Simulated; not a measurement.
Computed with an electronic-structure code on PBE0-D4/def2-TZVP structures; ΔE is electronic, products minus reactants. CBS: MP2 limit from def2 TZ/QZ plus the TZ coupled-cluster correction, frozen cores. This one scheme is used for every species. DFT in def2-TZVPP. B3LYP here is the variant with VWN-RPA as its local correlation; programs differ in this. HSE06 is defined as in plane-wave codes. Each species was taken in one conformer, which may not be the lowest.

Reaction (substitution at a C–N bond): `NC1=C(F)S1` + H–F → `FC1=C(F)S1` + NH₃

`NC1=C(F)S1`:

```xyz
7

N    -0.546    0.569    0.810
C     0.326   -0.012    0.021
C     0.431   -1.250   -0.670
F    -0.260   -1.246   -1.826
S     1.823    0.357   -0.576
H    -1.444    0.142    0.974
H    -0.331    1.440    1.267
```

H–F:

Cartesian coordinates in Å:
```
F -0.409 -0.211 0.019
H 0.409 0.211 -0.019
```

`FC1=C(F)S1`:

Cartesian coordinates in Å:
```
F 0.628 -0.625 1.692
C 0.295 -0.093 0.564
C -0.385 -0.076 -0.510
F -1.270 -0.576 -1.305
S 0.732 1.370 -0.441
```

NH₃:

```xyz
4

N    -0.132   -0.226    0.105
H     0.765   -0.077    0.549
H     0.039   -0.318   -0.889
H    -0.672    0.621    0.235
```

| level | ΔE (kcal/mol) | difference from CCSD(T)/CBS |
| --- | --- | --- |
| LDA (SPW92) | 19.7 | 0.5 |
| PBE-D4 | 20.9 | 1.7 |
| revPBE-D4 | 22.4 | 3.2 |
| BLYP-D4 | 22.9 | 3.7 |
| B97M-V | 21.3 | 2.1 |
| PBE0-D4 | 19.3 | 0.1 |
| B3LYP-D4 | 21.2 | 2.0 |
| r2SCANh-D4 | 21.8 | 2.6 |
| HSE06-D4 | 19.4 | 0.2 |
| BHLYP-D4 | 20.0 | 0.8 |
| CAM-B3LYP-D4 | 18.1 | -1.1 |
| ωB97M-V | 18.3 | -0.9 |
| B2PLYP | 20.1 | 0.9 |
| PBE-QIDH | 18.5 | -0.7 |
| PBE | 20.0 | 0.8 |
| revPBE | 19.8 | 0.6 |
| BLYP | 21.0 | 1.8 |
| r2SCAN | 22.4 | 3.2 |
| PBE0 | 18.5 | -0.7 |
| B3LYP | 19.8 | 0.6 |
| r2SCANh | 21.6 | 2.4 |
| r2SCAN0 | 20.5 | 1.3 |
| HSE06 | 18.8 | -0.4 |
| BHLYP | 18.9 | -0.3 |
| CAM-B3LYP | 17.4 | -1.8 |
| RPA@PBE/def2-TZVPP | 20.1 | 0.9 |
| HF/def2-SVP | 21.3 | 2.1 |
| MP2/def2-SVP | 17.6 | -1.6 |
| CCSD/def2-SVP | 17.9 | -1.3 |
| CCSD(T)/def2-SVP | 19.2 | 0.0 |
| HF/def2-TZVPP | 19.3 | 0.1 |
| MP2/def2-TZVPP | 18.0 | -1.2 |
| SCS-MP2/def2-TZVPP | 16.0 | -3.2 |
| CCSD/def2-TZVPP | 17.4 | -1.8 |
| CCSD(T)/def2-TZVPP | 19.0 | -0.2 |
| HF/def2-QZVPP | 18.8 | -0.4 |
| MP2/def2-QZVPP | 18.0 | -1.2 |
| SCS-MP2/def2-QZVPP | 15.9 | -3.3 |
| HF/CBS(def2) | 18.7 | -0.5 |
| CCSD/CBS(def2) | 17.6 | -1.6 |
| CCSD(T)/CBS | 19.2 | 0 |

Problem. What do rigid-rotor, harmonic-oscillator terms from PBE0-D4/def2-TZVP frequencies (298.15 K, 1 bar) make of the CCSD(T)/CBS value? (Best estimate.)

Solution. The calculation gave: ΔZPE = +0.9 kcal/mol, ΔH = +20.0 kcal/mol, ΔS = 4 J/(mol·K), ΔG = +19.7 kcal/mol.

Largest T1 diagnostic among the species: 0.021, so the coupled-cluster value is less sure than usual.

From r2SCAN to r2SCAN0 (25 % exact exchange), in def2-TZVPP and without D4, ΔE moves by −2.0 kcal/mol. The D4 term adds +1.4 kcal/mol with B3LYP and +0.7 kcal/mol with PBE0; it sums over pairs of atoms, weighted by their polarisabilities, and B3LYP, whose exchange is more repulsive, gets the larger term.

CCSD(T)/CBS has its own doubt, a few kJ/mol and more with outer-core shells, so smaller differences from it don't rank the levels.

Wall times of runs on species here (2 to 7 atoms): BLYP-D4/def2-TZVPP single point (4 runs), 0.15 to 2.6 s each; PBE0-D4/def2-TZVPP single point (4 runs), 0.15 to 3.5 s each; PBE-D4/def2-TZVPP single point (4 runs), 0.2 to 3.2 s each; B97M-V/def2-TZVPP single point (4 runs), 0.45 to 11 s each; PBE0-D4/def2-TZVP relaxation (4 runs), 0.76 to 61 s each; PBE0-D4/def2-TZVP vibrational analysis (4 runs), 1.2 s to 2 min each. They ran on 2 threads of AMD EPYC 7R13 or Arm Neoverse V1 (where recorded). Some hosts were shared with other jobs. The program was a development build.
